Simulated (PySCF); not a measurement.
# J couplings in Azobenzene

Bonds (- single, = double, # triple, : aromatic): C1:C2, C2:C3, C3:C4, C4-N5, N5=N6, N6-C7, C7:C8, C8:C9, C9:C10, C10:C11, C11:C12, C4:C13, C13:C14, C14:C1, C12:C7. C1 carries H15; C2 carries H16; C3 carries H17; C8 carries H18; C9 carries H19; C10 carries H20; C11 carries H21; C12 carries H22; C13 carries H23; C14 carries H24. Stereochemistry as in c1ccc(/N=N/c2ccccc2)cc1.

Method: B3LYP/pcJ-1 (without the spin–dipole term)//PBE0-D3(BJ)/def2-SVP, PySCF 2.14; isolated molecule, single conformer, non-relativistic. Couplings are averaged over pairs made equivalent by symmetry, fast rotation or ring inversion, so a value needn't be that of the named pair in this geometry, while other rotamers aren't included; one pair stands for each set, and the list holds those of at least 1.5 Hz over up to four bonds, among pairs with at least one H atom (others weren't computed).

Isotopes: ¹³C, ¹H, ¹⁵N.

```csv
pair,bonds,J (Hz)
"C1, H15",1,167.3
"C2, H16",1,167.9
"C3, H17",1,171.5
"C1, H16",2,1.8
"C2, H15",2,?
"C3, H16",2,?
"C4, H17",2,?
"C1, H17",3,?
"C2, H24",3,8.6
"C3, H15",3,8.2
"C3, H23",3,5.6
"C4, H16",3,8.5
"N5, H17",3,?
"H15, H16",3,8.2
"H16, H17",3,9.0
"C3, H24",4,-1.6
"C4, H15",4,?
"H17, H23",4,1.7
```

Estimate the withheld couplings, with signs.

Results:


- ²J(C2,H15) = 1.7 Hz
- ²J(C3,H16) = 1.8 Hz
- ²J(C4,H17) = -2.2 Hz
- ³J(C1,H17) = 8.7 Hz
- ³J(N5,H17) = -2.0 Hz
- ⁴J(C4,H15) = -1.9 Hz

The B3LYP/pcJ-1 indirect spin-spin coupling run behind this (24 atoms in its input) took 2.9 min on 2 threads of Intel Xeon, with a peak memory of 4 GiB. The host was shared, so the time is rough.
